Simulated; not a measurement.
Born–Oppenheimer molecular dynamics of H8OSi2 (11 atoms, charge 0, multiplicity 1). It starts at the highest image of a converged band. Of that band: Neighbouring images differ by up to 1.3 eV, so the band resolves the path poorly. A vibrational analysis at the climbing image gives one clearly imaginary mode, 1188i cm⁻¹: a first-order saddle point.

These are results of an electronic-structure code, RKS PBE-D4/6-31G*, not measurements.

* ensemble: NVE (velocity Verlet)
* time step: 0.5 fs
* steps asked: 200
* starting velocities drawn for: 100 K
* seed: 5846

First frame:

```xyz
11
Properties=species:S:1:pos:R:3
Si 0.101 -0.176 -0.024
O -0.070 -0.473 1.856
Si -1.349 -0.379 3.005
H -2.541 -1.146 2.523
H -0.819 -0.984 4.264
H -1.701 1.057 3.213
H 1.271 0.577 -0.587
H -0.957 0.908 0.124
H -0.536 -1.120 -1.002
H 1.170 -1.460 0.494
H 0.668 -1.273 1.547
```

(1) How far do the bonds stretch over the last three quarters of this one trajectory? (Pairs bonded in most of those frames.)

Results:

(1) 
```
   bond  mean (Å)  spread (Å)  shortest  longest
 Si1–H7     1.509       0.029      1.46     1.56
 Si1–H8     1.508       0.014      1.49     1.54
 Si1–H9     1.512       0.010      1.50     1.53
Si1–H10     1.504       0.028      1.46     1.55
 O2–Si3     1.706       0.022      1.66     1.74
 O2–H11     0.981       0.004      0.97     0.99
 Si3–H4     1.498       0.021      1.47     1.53
 Si3–H5     1.507       0.029      1.46     1.55
 Si3–H6     1.505       0.034      1.44     1.56
```

Pairs bonded in part of these frames only: Si1–O2 17 %.

Mean temperature of the second half: 1143 K. The conserved energy stayed within 0.063 meV per atom of its start (net change 0.0017 meV per atom), so the integration is sound. The kinetic energy rose, since the run started high on the potential surface and went downhill. It ends in pieces (H4OSi + H4Si), so much of that is their flight and rotation, not heat. A run of 0.1 ps of so small a system gives no equilibrium averages. The orbitals stay closed-shell, which can raise the energy where a bond breaks towards radicals; this wasn't checked here.

The run took 5 min on 1 thread of Intel(R) Xeon(R) Platinum 8488C (Sapphire Rapids), with other jobs on the host, peak memory 0.12 GiB.
